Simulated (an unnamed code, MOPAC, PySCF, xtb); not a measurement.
Pair of molecules: C2H4 (SMILES C=C) (first 6 atoms) with C2H2 (SMILES C#C); geometry from B3LYP-D3(BJ)/def2-TZVP.
(charge 0, multiplicity 1):
```xyz
10

C     -0.388    -0.564    -0.419
C      0.343     0.541    -0.433
H      0.066    -1.548    -0.423
H     -1.471    -0.531    -0.406
H     -0.111     1.525    -0.432
H      1.426     0.508    -0.449
C      0.026     0.013     3.342
C      0.041     0.021     4.539
H      0.013     0.004     2.277
H      0.054     0.030     5.602
```

Monomers are frozen at their geometry in the pair; levels with a basis set take the counterpoise correction. Rows marked so take none.

Correlated levels freeze the cores. Rows in 6-31G* carry no dispersion term and start afresh at each structure (6-31G* with six Cartesian d functions). MP2/6-31G* freezes PySCF's default core. The state that AM1 reach isn't checked.

Codes used: the unnamed code with Gaussian orbitals; MOPAC for AM1 (differences of heats of formation); PySCF for 6-31G* rows, M06-2X, the dispersion terms; xtb for the GFN methods.

```
level                            interaction energy (kcal/mol)
-------------------------------  -----------------------------
GFN-FF                                                   -0.95
AM1                                                      -0.39
BLYP-D4/def2-TZVPPD                                      -1.35
B97M-V/def2-TZVPPD                                       -1.47
M06-2X/6-31G* (no counterpoise)                          -2.01
M06-2X/def2-TZVPPD                                       -1.26
CAM-B3LYP-D4/def2-TZVPPD                            (withheld)
MP2/6-31G* (no counterpoise)                        (withheld)
CCSD/aug-cc-pVDZ                                         -0.99
```

What belongs in the gaps?


- CAM-B3LYP-D4/def2-TZVPPD, interaction energy (kcal/mol): -1.55
- MP2/6-31G* (no counterpoise), interaction energy (kcal/mol): -2.13
